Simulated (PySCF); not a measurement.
Lewis adducts of Al(CH3)3. Gas-phase values, no solvent. One relaxed conformer stands for each flexible species; it need not be the lowest. Strings in code marks are SMILES.

These are B3LYP-D3(BJ)/def2-TZVP // PBE0-D3(BJ)/def2-SVP in PySCF values and carry that method's errors. All candidates: neutral, multiplicity 1. B3LYP has the VWN-RPA correlation part, as in Gaussian. 

| Property | Result |
|---|---|
| HOMO | -7.33 eV |
| dipole moment | 0.00 D |
| HOMO–LUMO gap | 6.73 eV |

Problem. Identify which member has these values.
A. `C#N`
B. `[CH3][Al]([CH3])[CH3]`
C. [Al(CH3)3(NH3)]
D. [Al(CH3)3(NCH)]

Solution. B, `[CH3][Al]([CH3])[CH3]`. The others give `C#N`: -10.12 eV, 3.05 D, 10.03 eV; [Al(CH3)3(NH3)]: -6.56 eV, 4.95 D, 6.07 eV; [Al(CH3)3(NCH)]: -6.55 eV, 6.11 D, 4.94 eV
